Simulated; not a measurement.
in.yaml

```yaml
crystal:
  periodic: [false, false, false]
  atoms:
    - {symbol: Si, position_ang: [0.000000, 0.000000, 0.000000]}
    - {symbol: O, position_ang: [0.000000, 0.000000, 1.723500]}
basis:
  gaussian: {orbitals: "6-31++G**"}
magnetization: {spin_polarized: false}
hamiltonian: {xc: {name: PBE}}
correlation: {method: caspt2, electrons: outside_noble_gas, diis_vectors: 4}
```

```sh
$ dft run in.yaml --threads 1 --pin off --events-out ev --progress --plain --max-ram 2393MiB
```

Problem. One thing in this input was set wrong on purpose, beside settings that are merely unusual. What is the gravest fault, and what does the program do?

Solution. A method name that the input doesn't accept. How the run ends: refused.
```
Error: YAML parse error: error: line 10 column 23: unknown variant `caspt2`, expected one of mp2, rpa, ccsd, ccsd_t, bccd, bccd_t, ccsdt, ccsdt_q, ccsdt_q_b, ccsdtq, fci, sc_nevpt2, fic_nevpt4_sd, fic_mrcisd_q, fic_mrcisd_q_relaxed
  --> <input>:10:23
   |
 8 | magnetization: {spin_polarized: false}
 9 | hamiltonian: {xc: {name: PBE}}
10 | correlation: {method: caspt2, electrons: outside_noble_gas, diis_vectors: 4}
   |                       ^ unknown variant `caspt2`, expected one of mp2, rpa, ccsd, ccsd_t, bccd, bccd_t, ccsdt, ccsdt_q, ccsdt_q_b, ccsdtq, fci, sc_nevpt2, fic_nevpt4_sd, fic_mrcisd_q, fic_mrcisd_q_relaxed
```

The CCSD(T)/6-31++G** run behind this (2 atoms in its input) lasted 0.03 s of wall time on one thread of AMD EPYC 9R45. The host was shared with other jobs. The program was a development build.
